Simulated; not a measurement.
Trial structure: [hydrogen isocyanide]+ (intended: bonds C1–N2, N2–H3), positions of C1 and N2 exchanged; pre-relaxed with frozen-core CCSD(T)/6-31G. The geometry shown is the pre-relaxed one.

```xyz
3

C     -0.0254    -0.0043     0.0000
N      1.1284     0.1937     0.0000
H     -1.1030    -0.1894     0.0000
```
Charge +1, spin multiplicity 2.

Calculation: frozen-core full CI/6-31G, unrestricted.

After 3 energy evaluations the energy has fallen by 0.03 kcal/mol and it keeps the bonding that the shown geometry already has, which is not the intended one. The end point (C∞v): saddle of order 2, 548i, 548i cm⁻¹. The lowest imaginary mode moves mainly H3. The symmetry of the start probably held the run here.
Followed downhill from there, the structure relaxes by a further 1.22 kcal/mol and now the bonds are those of the previous point (now against before: C–N 1.22 against 1.18 Å; sorted bond angles differing by up to 24°, perhaps another electronic state). The end point (Cs): minimum.

Final geometry:
Bonds (Å): C1–N2 1.217, C1–H3 1.098; angles (°): N2–C1–H3 156.2.

Another start of this set ends 29.9 kcal/mol lower at this level (the intended structure, bonds C1–N2, N2–H3; C∞v). Full CI is exact only within this basis and frozen core, and gives the lowest state of the symmetry of its starting determinant. Bonds are judged by distance (1.2 times the sum of covalent radii, 1.32 for bridging hydrogen, 1.5 where pieces are held stiffly; atoms across a flat four-ring of two O, N, S or halogen bridges, and doubly bridged s-block atoms, are not joined).
